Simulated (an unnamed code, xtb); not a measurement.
Protons, H atoms and electrons added to or taken from c1ccsc1. Isolated molecules, 0 K electronic values unless said otherwise. One relaxed conformer stands for each flexible species; it need not be the lowest. Strings in code marks are SMILES.

Quantity: proton affinity at 298 K, in kcal/mol. The restricted reference of `c1ccsc1`, `C1=CS[CH+]C1`, `C1=CSC[CH+]1` and `c1cc[sH+]c1` is unstable towards unrestricted orbitals. Thermal and zero-point terms are GFN2-xTB rigid-rotor harmonic values (xtb).

A: proton added at C1: `C1=CS[CH+]C1` (not the most basic site)
B: proton added at C3: `S1C[CH+]C=C1`
C: proton added at S4: `c1cc[sH+]c1` (not the most basic site)

Order them by proton affinity at 298 K (lowest first) at the level frozen-core MP2/cc-pVTZ // B3LYP-D3(BJ)/def2-TZVP (unnamed code).

C (172.2 kcal/mol), A (183.1 kcal/mol), B (191.1 kcal/mol)
